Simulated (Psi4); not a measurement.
# C4H4O2 (diketene): a chain of runs, part 2 of 2

Psi4 1.11. Earlier steps stand in the parts before.

### 4 The doublet cation: a geometry optimisation at UB3LYP/6-31G (density fitting) (run 3)

The input, c4h4o2.py:

```python
import psi4

psi4.set_memory('1600 MB')
psi4.set_num_threads(1)
psi4.core.set_output_file('psi4.out', False)

molecule = psi4.geometry("""
1 2
C     -0.78572356    -3.28818204     0.65163615
C     -0.46208339    -0.87420053     0.09251154
C      1.53646261     1.17697434     0.16707636
C     -0.54253281     2.85912728    -0.95725211
O     -0.85494800     5.01313160    -1.64825314
O     -2.34441124     0.82847672    -0.97504577
H      0.74363558    -4.39505699     1.44309124
H     -2.58157754    -4.21688416     0.33369162
H      2.17815691     1.76557679     2.04059241
H      3.16994565     0.91229363    -1.06984010
units au
symmetry c1
""")

psi4.set_options({
    'reference': 'uks',
})

E, wfn = psi4.optimize('b3lyp/6-31G', molecule=molecule, return_wfn=True)
print(f'total energy {E:.8f} hartree = {E * 27.211386:.5f} eV')
molecule.save_xyz_file('final.xyz', False)
```

Launch:

```bash
$ python c4h4o2.py
```

psi4.out:

```text
gradient() will perform analytic gradient computation.

   => Loading Basis Set <=

    Name: 6-31G
    Role: ORBITAL
    Keyword: BASIS

         ---------------------------------------------------------
                                   SCF
                              UKS Reference
                        1 Threads,   1525 MiB Core
         ---------------------------------------------------------

  ==> Geometry <==

    Molecular point group: c1
    Full point group: C1

    Geometry (in Bohr), charge = 1, multiplicity = 2:

       Center              X                  Y                   Z               Mass
    ------------   -----------------  -----------------  -----------------  -----------------
         C           -0.182513672886    -4.311021777350     1.124645075073    12.000000000000
         C            0.141126497114    -1.897040267350     0.565520465073    12.000000000000
         C            2.139672497114     0.154134602650     0.640085285073    12.000000000000
[... 6 lines of this table left out ...]
         H            3.773155537114    -0.110546107350    -0.596831174927     1.007825032230

  Running in c1 symmetry.

  Rotational constants: A =      0.39927  B =      0.08958  C =      0.07420 [cm^-1]
  Rotational constants: A =  11969.71011  B =   2685.56426  C =   2224.46232 [MHz]
  Nuclear repulsion =  214.215435210768590

  Charge       = 1
  Multiplicity = 2
  Electrons    = 43
  Nalpha       = 22
  Nbeta        = 21

  ==> Algorithm <==

  SCF Algorithm Type is DF.
  DIIS enabled.
  MOM disabled.
  Fractional occupation disabled.
  Guess Type is SAD.
  Energy threshold   = 1.00e-08
  Density threshold  = 1.00e-08
  Integral threshold = 1.00e-12

  ==> Primary Basis <==

  Basis Set: 6-31G
    Blend: 6-31G
    Number of shells: 38
    Number of basis functions: 62
    Number of Cartesian functions: 62
    Spherical Harmonics?: false
    Max angular momentum: 1

  ==> DFT Potential <==

   => LibXC <=

    Version 7.1.2

   => Composite Functional: B3LYP <=

    B3LYP Hyb-GGA Exchange-Correlation Functional

    Deriv               =              1
    GGA                 =           TRUE
    Meta                =          FALSE

    Exchange Hybrid     =           TRUE
    MP2 Hybrid          =          FALSE

   => Exchange Functionals <=

    0.0800   Slater exchange
    0.7200         Becke 88

   => Exact (HF) Exchange <=

    0.2000               HF

   => Correlation Functionals <=

    0.1900   Vosko, Wilk & Nusair (VWN5_RPA)
    0.8100   Lee, Yang & Parr

   => LibXC Density Thresholds  <==

    XC_HYB_GGA_XC_B3LYP:  1.00E-15

   => Molecular Quadrature <=

    Radial Scheme          =       TREUTLER
    Pruning Scheme         =           NONE
    Nuclear Scheme         =       TREUTLER

    Blocking Scheme        =         OCTREE
    BS radius alpha        =              1
    Pruning alpha          =              1
    Radial Points          =             75
    Spherical Points       =            302
    Total Points           =         211860
    Total Blocks           =           1638
    Max Points             =            256
    Max Functions          =             60
    Weights Tolerance      =       1.00E-15

   => Loading Basis Set <=

    Name: (6-31G AUX)
    Role: JKFIT
    Keyword: DF_BASIS_SCF

  ==> Integral Setup <==

  DFHelper Memory: AOs need 0.020 GiB; user supplied 0.801 GiB.
  SCF_SUBTYPE=INCORE selected. In-core MEM_DF algorithm will be used.
  Using in-core AOs.

  ==> MemDFJK: Density-Fitted J/K Matrices <==

    J tasked:                   Yes
    K tasked:                   Yes
    wK tasked:                   No
    Memory [MiB]:               820
    Algorithm:                 Core
    Schwarz Cutoff:           1E-12
    Mask sparsity (%):       1.6129
    Fitting Condition:        1E-10

   => Auxiliary Basis Set <=

  Basis Set: (6-31G AUX)
    Blend: CC-PVDZ-JKFIT
    Number of shells: 180
    Number of basis functions: 586
    Number of Cartesian functions: 586
    Spherical Harmonics?: false
    Max angular momentum: 3

  Cached 100.0% of DFT collocation blocks in 0.317 [GiB].

  Minimum eigenvalue in the overlap matrix is 3.3789531254E-03.
  Reciprocal condition number of the overlap matrix is 6.5721899908E-04.
    Using symmetric orthogonalization.

  ==> Pre-Iterations <==

  SCF Guess: Superposition of Atomic Densities via on-the-fly atomic UHF (no occupation information).

   -------------------------
    Irrep   Nso     Nmo
   -------------------------
     A         62      62
   -------------------------
    Total      62      62
   -------------------------

  ==> Iterations <==

                           Total Energy        Delta E     RMS |[F,P]|

[... 2 lines left out ...]
   @DF-UKS iter   2:  -303.41832005204679    1.14716e+00   2.66856e-02 ADIIS/DIIS
[... 9 lines left out ...]
   @DF-UKS iter  12:  -304.77378582113624   -6.65430e-08   2.36930e-06 DIIS
[... 17 lines left out ...]
   @S^2 Observed:                7.606814357E-01
[... 60 lines left out ...]
    VV10 Nonlocal Energy =                  0.0000000000000000
[... 238 lines left out ...]
    Weights Tolerance      =       1.00E-15
[... 49 lines left out ...]
   @DF-UKS iter   8:  -304.78535131246736   -7.96434e-07   5.85336e-06 DIIS
[... 17 lines left out ...]
   @Spin Contamination Metric:   7.969673495E-03
[... 19 lines left out ...]
    DFT Exchange-Correlation Energy =     -32.2828872436548551
[... 126 lines left out ...]
	   Step    Total Energy     Delta E     Max Force     RMS Force      Max Disp      RMS Disp
[... 105 lines left out ...]
   @DF-UKS iter   6:  -304.79104318555500   -6.81217e-06   1.30813e-05 DIIS
[... 17 lines left out ...]
   @Spin Contamination Metric:   6.779344797E-03
[... 19 lines left out ...]
    DFT Exchange-Correlation Energy =     -32.2929539986231333
[... 126 lines left out ...]
	   Step    Total Energy     Delta E     Max Force     RMS Force      Max Disp      RMS Disp
[... 99 lines left out ...]
   @DF-UKS iter   6:  -304.79316905778404   -9.61926e-07   7.07399e-06 DIIS
[... 17 lines left out ...]
   @Spin Contamination Metric:   7.515302103E-03
[... 19 lines left out ...]
    DFT Exchange-Correlation Energy =     -32.2798897089523109
[... 126 lines left out ...]
	   Step    Total Energy     Delta E     Max Force     RMS Force      Max Disp      RMS Disp
[... 110 lines left out ...]
   @DF-UKS iter   6:  -304.79511255324519   -6.84508e-06   1.76107e-05 DIIS
[... 9 lines left out ...]
  Energy and wave function converged.
[... 27 lines left out ...]
    Two-Electron Energy =                 338.0114229303763977
[... 122 lines left out ...]
	Measures of convergence in internal coordinates in au.
[... 114 lines left out ...]
   @DF-UKS iter   5:  -304.79550197874113   -7.72851e-05   9.11566e-05 DIIS
[... 9 lines left out ...]
   @DF-UKS iter  15:  -304.79552720002778   -2.38742e-12   7.29051e-09 DIIS
[... 27 lines left out ...]
    One-Electron Energy =                -819.6237813018176439
[... 121 lines left out ...]
	                                 ==> Convergence Check <==
[... 115 lines left out ...]
   @DF-UKS iter   4:  -304.79747645462629   -2.60746e-05   2.68630e-05 DIIS
[... 9 lines left out ...]
  Energy and wave function converged.
[... 27 lines left out ...]
    Two-Electron Energy =                 336.4214955885151426
[... 189 lines left out ...]
                           Total Energy        Delta E     RMS |[F,P]|
[... 10 lines left out ...]
   @DF-UKS iter   9:  -304.79734011192517   -8.63337e-08   1.98625e-06 DIIS
[... 17 lines left out ...]
   @S   Expected:                5.000000000E-01
[... 19 lines left out ...]
    Total Energy =                       -304.7973401304709569
[... 215 lines left out ...]
                           Total Energy        Delta E     RMS |[F,P]|
[... 10 lines left out ...]
   @DF-UKS iter   9:  -304.79787899000132   -8.72740e-09   4.27802e-07 DIIS
[... 17 lines left out ...]
   @S   Observed:                5.000000000E-01
[... 42 lines left out ...]
 Dipole X            :         -1.3957969            2.9857597            1.5899628
[... 193 lines left out ...]
   @DF-UKS iter   0:  -304.79242077801081   -3.04792e+02   1.20308e-03
[... 9 lines left out ...]
   @DF-UKS iter  10:  -304.79795155590676   -5.18298e-10   7.32837e-08 DIIS
[... 18 lines left out ...]
    Final Occupation by Irrep:
[... 41 lines left out ...]
 Dipole Y            :          4.0068017           -5.1539124           -1.1471107
[... 204 lines left out ...]
   @DF-UKS iter   1:  -304.79795294001610    9.96151e-05   1.11919e-05 DIIS
[... 9 lines left out ...]
   @DF-UKS iter  11:  -304.79795343871683   -7.95808e-13   2.85024e-09 DIIS
[... 27 lines left out ...]
    One-Electron Energy =                -816.3367166841976541
[... 121 lines left out ...]
	                                 ==> Convergence Check <==
[... 104 lines left out ...]
   @DF-UKS iter   4:  -304.79795357312014   -5.65194e-10   6.10130e-07 DIIS
[... 17 lines left out ...]
   @S   Observed:                5.000000000E-01
[... 42 lines left out ...]
    Final Occupation by Irrep:
              A
    DOCC [    21 ]
    SOCC [     1 ]
    NA   [    22 ]
    NB   [    21 ]

  @DF-UKS Final Energy:  -304.79795357389355

   => Energetics <=

    Nuclear Repulsion Energy =            208.5407366307177313
    One-Electron Energy =                -816.3402245055751791
    Two-Electron Energy =                 335.2581822687921544
    DFT Exchange-Correlation Energy =     -32.2566479678282292
    Empirical Dispersion Energy =           0.0000000000000000
    VV10 Nonlocal Energy =                  0.0000000000000000
    Total Energy =                       -304.7979535738935510

  UHF NO Occupations:
  HONO-2 :   20  A 1.9995244
  HONO-1 :   21  A 1.9934142
  HONO-0 :   22  A 1.0000000
  LUNO+0 :   23  A 0.0065858
  LUNO+1 :   24  A 0.0004756
  LUNO+2 :   25  A 0.0003506
  LUNO+3 :   26  A 0.0001577

Computation Completed

Properties will be evaluated at   0.000000,   0.000000,   0.000000 [a0]

Properties computed using the SCF density matrix

 Multipole Moments:

 ------------------------------------------------------------------------------------
     Multipole            Electronic (a.u.)      Nuclear  (a.u.)        Total (a.u.)
 ------------------------------------------------------------------------------------

 L = 1.  Multiply by 2.5417464519 to convert [e a0] to [Debye]
 Dipole X            :         -1.4085141            2.9873631            1.5788490
 Dipole Y            :          4.0023652           -5.1513599           -1.1489947
 Dipole Z            :         -1.5471580            2.3663022            0.8191442
 Magnitude           :                                                    2.1175340

 ------------------------------------------------------------------------------------

	total time  =          4 seconds =       0.07 minutes

         ------------------------------------------------------------
                                   SCF GRAD
         ------------------------------------------------------------

  ==> Geometry <==

    Molecular point group: c1
    Full point group: C1

    Geometry (in Bohr), charge = 1, multiplicity = 2:

       Center              X                  Y                   Z               Mass
    ------------   -----------------  -----------------  -----------------  -----------------
         C           -0.133118526736    -4.372233943134     1.157537008180    12.000000000000
         C           -0.066824270390    -1.820303879167     0.478077664496    12.000000000000
         C            2.041816021917     0.108819979337     0.621637289403    12.000000000000
[... 6 lines of this table left out ...]
         H            3.698264131828    -0.249504129223    -0.579918988123     1.007825032230

  Nuclear repulsion =  208.540736630717731

   => Molecular Quadrature <=

    Radial Scheme          =       TREUTLER
    Pruning Scheme         =           NONE
    Nuclear Scheme         =       TREUTLER

    Blocking Scheme        =         OCTREE
    BS radius alpha        =              1
    Pruning alpha          =              1
    Radial Points          =             75
    Spherical Points       =            302
    Total Points           =         212048
    Total Blocks           =           1631
    Max Points             =            256
    Max Functions          =             60
    Weights Tolerance      =       1.00E-15

  -Total Gradient:
     Atom            X                  Y                   Z
    ------   -----------------  -----------------  -----------------
       1       -0.000001088953     0.000006327050     0.000004319605
       2       -0.000026910734     0.000016305313    -0.000011992035
       3       -0.000016532386     0.000019808881     0.000043749695
[... 6 lines of this table left out ...]
      10       -0.000011699460     0.000001830416    -0.000022883039

	total time  =          1 seconds =       0.02 minutes

    			-----------------------------------------

    			 OPTKING 3.0: for geometry optimizations

    			        with contributions from

    			-----------------------------------------

	                            ===> Fragment 1 <==

	 Z (Atomic Numbers)          Masses                          Geom
	       6.000000            12.000000         -0.13311853 -4.37223394  1.15753701
	       6.000000            12.000000         -0.06682427 -1.82030388  0.47807766
	       6.000000            12.000000          2.04181602  0.10881998  0.62163729
[... 6 lines of this table left out ...]
	       1.000000             1.007825          3.69826413 -0.24950413 -0.57991899

	 - Coordinate -           - BOHR/RAD -       - ANG/DEG -
	 R(1,2)           =         2.641667           1.397910
	 R(1,7)           =         2.049627           1.084616
	 R(1,8)           =         2.051026           1.085356
[... 42 lines of this table left out ...]
	 D(6,4,3,10)      =         2.088013         119.634333

	        --- Internal Coordinate Step in ANG or DEG, aJ/ANG or AJ/DEG ---
	-------------------------------------------------------------------------------
	           Coordinate      Previous         Force          Change          New
	           ----------      --------        ------          ------        ------
	               R(1,2)       1.39791       -0.00010       -0.00002       1.39789
	               R(1,7)       1.08462       -0.00002       -0.00001       1.08461
	               R(1,8)       1.08536       -0.00002       -0.00000       1.08535
[... 42 lines of this table left out ...]
	          D(6,4,3,10)     119.63433        0.00000        0.03100     119.66533
	-------------------------------------------------------------------------------

	                                 ==> Convergence Check <==

	Measures of convergence in internal coordinates in au.

	Criteria marked as inactive (o), active & met (*), and active & unmet ( ).

	----------------------------------------------------------------------------------------------
	   Step    Total Energy     Delta E     Max Force     RMS Force      Max Disp      RMS Disp
	----------------------------------------------------------------------------------------------
	  Convergence Criteria     1.00e-06 *    3.00e-04 *             o    1.20e-03 *             o
	----------------------------------------------------------------------------------------------
	    13    -304.79795357   -1.35e-07 *    1.67e-05 *    6.45e-06 o    8.40e-04 *    2.85e-04 o  ~
	----------------------------------------------------------------------------------------------

Next Geometry in Ang
	Fragment 1 (Ang)

	    C  -0.0703911504  -2.3137411316   0.6124480399
	    C  -0.0353016719  -0.9632987742   0.2530400486
	    C   1.0805043667   0.0575768311   0.3289008160
[... 6 lines of this table left out ...]
	    H   1.9572401567  -0.1319434974  -0.3066793481

    Final optimized geometry and variables:
    Molecular point group: c1
    Full point group: C1

    Geometry (in Bohr), charge = 1, multiplicity = 2:

    C           -0.133118526736    -4.372233943134     1.157537008180
    C           -0.066824270390    -1.820303879167     0.478077664496
    C            2.041816021917     0.108819979337     0.621637289403
[... 6 lines of this table left out ...]
    H            3.698264131828    -0.249504129223    -0.579918988123

[set-up sections that repeat, and orbital energies of the middle runs, are left out above]
```

Wall time 96 s (1 thread of Intel Xeon 6975P-C (Granite Rapids), shared host); peak memory 0.6 GiB.

Steps, from the record of the run:

```
step  energy from the first frame kept (eV)  largest force (eV/Å)
   0                                 0.0000                5.2300
   1                                -0.3147                2.5151
   2                                -0.4697                1.3796
   3                                -0.5275                0.9946
   4                                -0.5804                0.9186
   5                                -0.5916                1.0453
   6                                -0.6447                0.4205
   7                                -0.6529                0.2131
   8                                -0.6409                0.5396
   9                                -0.6556                0.0787
  10                                -0.6576                0.0203
  11                                -0.6576                0.0057
  12                                -0.6576                0.0026
```

After the run. Bond lengths: C1–C2 1.398 Å, C2–C3 1.514 Å, C3–C4 1.505 Å, C4–O5 1.155 Å, C2–O6 1.311 Å, C1–H7 1.085 Å, C1–H8 1.085 Å, C3–H9 1.099 Å, C3–H10 1.099 Å. Some angles: C1–C2–C3 131.1°, C1–C2–O6 123.7°, C3–C2–O6 105.2°, C2–C3–C4 93.0°, C3–C4–O5 157.4°, C2–C1–H7 122.1°, C2–C1–H8 118.9°, C2–C3–H9 116.3°, C2–C3–H10 116.2°, C4–C3–H9 111.1°. A long bond or contact: C4–O6 1.952 Å.

### 5 The energy at B3LYP/6-31G (density fitting) (run 4)

The input, c4h4o2.dat:

```
memory 1600 MB

molecule {
  0 1
  C     -0.73632801    -3.34939405     0.68452872
  C     -0.67003452    -0.79746442     0.00506825
  C      1.43860692     1.13166060     0.14862885
  C     -0.18040270     3.20410812    -0.93643110
  O     -0.68282230     5.20564178    -1.64535052
  O     -2.60275003     0.42324574    -0.94755025
  H      0.89589648    -4.30909713     1.46924694
  H     -2.47704356    -4.40061468     0.41702854
  H      2.10575773     1.62539501     2.05298901
  H      3.09505392     0.77333640    -1.05292705
  units au
}

set globals {
  basis 6-31G
  reference rks
}

E, wfn = energy('b3lyp', return_wfn=True)
```

Launch:

```bash
$ psi4 -n 1 c4h4o2.dat c4h4o2.out
```

c4h4o2.out, cut to the lines that bear on the results:

```text
[...]
  Running in c1 symmetry.
[...]
  Nuclear repulsion =  208.540740822192760
[...]
  Multiplicity = 1
[...]
  Nalpha       = 22
  Nbeta        = 22
[...]
    Number of basis functions: 62
[...]
   @DF-RKS iter   1:  -304.71965681696241   -2.68351e-01   1.38057e-02 ADIIS/DIIS
[...]
   @DF-RKS iter  12:  -305.08119270712996   -9.29049e-09   6.92370e-07 DIIS
[...]
  @DF-RKS Final Energy:  -305.08119270712996
   => Energetics <=
    Nuclear Repulsion Energy =            208.5407408221927597
    One-Electron Energy =                -826.8612283398075533
    Two-Electron Energy =                 345.7784674504587770
    DFT Exchange-Correlation Energy =     -32.5391726399739483
    Empirical Dispersion Energy =           0.0000000000000000
    VV10 Nonlocal Energy =                  0.0000000000000000
    Total Energy =                       -305.0811927071299579
[...]
```

It took 4.8 s on 1 thread of Intel Xeon 6975P-C (Granite Rapids), shared host; peak memory 0.55 GiB.

### 6 What came out

What follows sums up all 2 parts.

| quantity | value |
| --- | --- |
| run 1, B3LYP/6-31G: total energy at the end | -305.13194 Eh |
| run 1, B3LYP/6-31G: dipole moment | 4.14 D |
| run 1, B3LYP/6-31G: HOMO energy | -7.24 eV |
| run 1, B3LYP/6-31G: LUMO energy | -0.75 eV |
| run 1, B3LYP/6-31G: HOMO–LUMO gap | 6.49 eV |
| doublet cation, run 2: total energy | -304.77379 Eh |
| doublet cation, run 2: HOMO energy (highest over α and β) | -14.14 eV |
| doublet cation, run 2: LUMO energy (lowest over α and β) | -12.23 eV |
| doublet cation, run 2: ⟨S²⟩ | 0.761 |
| doublet cation, run 3: total energy at the end | -304.79795 Eh |
| doublet cation, run 3: HOMO energy (highest over α and β) | -13.45 eV |
| doublet cation, run 3: LUMO energy (lowest over α and β) | -10.10 eV |
| doublet cation, run 3: ⟨S²⟩ | 0.765 |
| run 4, B3LYP/6-31G: total energy | -305.08119 Eh |
| run 4, B3LYP/6-31G: dipole moment | 4.45 D |
| run 4, B3LYP/6-31G: HOMO energy | -5.33 eV |
| run 4, B3LYP/6-31G: LUMO energy | -2.15 eV |
| run 4, B3LYP/6-31G: HOMO–LUMO gap | 3.18 eV |
| adiabatic ionisation energy (to the doublet cation, no zero-point term) | 9.088 eV |

**Reading.** The adiabatic ionisation energy (to the doublet cation, no zero-point term) is 9.09 eV (877 kJ/mol). The second species lost a bond as it relaxed, so this leads to another structure. The optimisation (run 1, B3LYP/6-31G) took 7 steps and changed the energy by -0.155 eV. The optimisation (doublet cation, run 3) took 13 steps and changed the energy by -0.658 eV.
